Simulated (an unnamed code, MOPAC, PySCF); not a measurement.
One group Y is varied and pulled off as a radical: Y-Sn(OH)3. Isolated molecules, 0 K electronic values unless said otherwise. Each species was relaxed from one start; no search for lower structures was made at this level. In the def2 sets, heavy atoms carry core potentials. Strings in code marks are SMILES.

Quantity: electronic energy of homolysis of the metal–ligand bond (relaxed doublet parts, no counterpoise, zero-point or spin–orbit term), in kcal/mol. Semi-empirical values (MOPAC) are differences of heats of formation.

Level 1: B3LYP-D3(BJ)/def2-TZVP // PBE0-D3(BJ)/def2-SVP (unnamed code)
Level 2: PBE-D3(BJ)/def2-TZVP // PBE0-D3(BJ)/def2-SVP (unnamed code)
Level 3: B3LYP/6-31G* (LANL2DZ on Sn) // PBE0-D3(BJ)/def2-SVP (PySCF)
Level 4: PM3 // PBE0-D3(BJ)/def2-SVP (MOPAC)

| species | level 1 | level 2 | level 3 | level 4 |
|---|---|---|---|---|
| ethyl: `[Sn]([OH])([OH])([CH2]C)[OH]` | [?] | [?] | 68.1 | [?] |
| 2,2,2-trifluoroethyl: `[OH][Sn]([OH])([OH])[CH2]C(F)(F)F` | 64.2 | 64.5 | 72.8 | 25.5 |
| n-butyl: `CCC[CH2][Sn]([OH])([OH])[OH]` | 62.7 | 63.0 | 68.9 | 30.5 |
| trifluoromethyl: `[OH][Sn]([C](F)(F)F)([OH])[OH]` | 54.4 | 54.7 | [?] | 9.68 |
| methyl: `[OH][Sn]([OH])([CH3])[OH]` | [?] | 67.4 | 74.2 | 41.2 |

Problem. Some entries are withheld; supply them.

Solution. 
- ethyl: `[Sn]([OH])([OH])([CH2]C)[OH]`, level 1: 61.8
- ethyl: `[Sn]([OH])([OH])([CH2]C)[OH]`, level 2: 62.2
- ethyl: `[Sn]([OH])([OH])([CH2]C)[OH]`, level 4: 30.7
- trifluoromethyl: `[OH][Sn]([C](F)(F)F)([OH])[OH]`, level 3: 60.5
- methyl: `[OH][Sn]([OH])([CH3])[OH]`, level 1: 66.4
